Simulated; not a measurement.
A run for the program: R-wB97X-V/def2-TZVPPD on CH4O (SMILES CO). Files ending in .json are basis or fitting sets from the Basis Set Exchange.

Input:
```yaml
crystal:
  periodic: [false, false, false]
  atoms:
    - {symbol: C, position_ang: [-0.52141351, -0.45723633, -0.31723253]}
    - {symbol: O, position_ang: [0.13506184, 0.73318891, 0.09352911]}
    - {symbol: H, position_ang: [0.16233157, -1.15025171, -0.81906902]}
    - {symbol: H, position_ang: [-1.29800949, -0.16694498, -1.02376065]}
    - {symbol: H, position_ang: [-0.99145332, -0.97866530, 0.52415896]}
    - {symbol: H, position_ang: [0.79730805, 0.49673211, 0.75477894]}
basis:
  gaussian:
    orbitals: def2-TZVPPD.json
hamiltonian:
  xc: {name: wB97X-V}
scf: {lower_state_search: off}
```

The head of its log:

```
WARN dft: RAYON_NUM_THREADS=1 ignored (pool sized by the plan → 1); use --threads N
Functional definition: wB97X-V
these checks for a lower state are left out or cut short: stability, starts, cluster_reference, orbital_swaps, neighbouring_geometries, increment
integrals: 0.04 GiB planned
594 factors; their error is unknown
integrals: 0.08 GiB planned
203 factors; integrals over basis functions are off by at most 2.2e-5 eV
mean field: 0.56 GiB planned
mean field evaluation 1: about -3146.5630 eV, gradient 3.9e1 eV
mean field evaluation 2: about -3146.7902 eV, gradient 4.0e1 eV
```

Problem. What total energy does the run end on?

Solution. -115.7343 hartree.
